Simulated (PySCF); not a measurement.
# What binds to phosphorus trifluoride, and how strongly

Gas-phase complexes of phosphorus trifluoride, each in one structure from a short search with a few starts, optimised by PBE0-D3(BJ)/def2-SVPD or PBE0-D3(BJ)/def2-TZVPD; other ways of binding may lie lower. Energies in kcal/mol, wB97M-D3(BJ)/def2-TZVPD, counterpoise-corrected (PySCF): interaction is complex less parts frozen as they stand in it, binding adds what it costs to deform them. Contacts are written partner···phosphorus trifluoride; electrostatic, Pauli and orbital are terms of the uncorrected same energy, whose rest is dispersion or correlation.

2 other partners are left out, for which the search missed the form known or expected to bind best.

Frequency runs check only 6 of the 7 structures; an imaginary mode is left, so that the point isn't a minimum, in the complex with water (20i cm⁻¹), the complex with hydrogen cyanide (19i cm⁻¹). 1 further partner within 0.25 kcal/mol of a listed one is not ranked.

Question: Order these partners of phosphorus trifluoride by binding energy, strongest first: dinitrogen, bromide, hydrogen cyanide, fluoride, hydrogen sulfide, water, ammonia.

Answer: fluoride (-46.4), bromide (-11.3), ammonia (-3.9), water (-3.1), hydrogen sulfide (-1.8), hydrogen cyanide (-1.5), dinitrogen (-0.4).
```
         partner  contact  distance (Å)  binding  interaction  electrostatic  Pauli  orbital
        fluoride    F···P          1.75    -46.4        -61.9         -174.8  245.1   -131.7
         bromide   Br···P          2.82    -11.3        -18.2          -41.6   50.9    -26.4
         ammonia    N···P          2.63     -3.9         -5.8          -21.2   26.6     -9.9
           water    O···P          2.78     -3.1         -3.8           -9.2    9.8     -3.4
hydrogen sulfide    S···P          3.37     -1.8         -2.3           -6.3    7.6     -2.4
hydrogen cyanide    H···F          2.22     -1.5         -1.7           -1.9    1.6     -0.9
      dinitrogen    N···P          3.54     -0.4         -0.4           -0.6    1.0     -0.2
```

Cost: 14 timed runs behind this (inputs of 5 to 8 atoms) took 26 s to 6.5 min of wall time each (median 60 s), on one thread of various AMD EPYC and Arm Neoverse processors. The hosts were shared, so the times are rough.
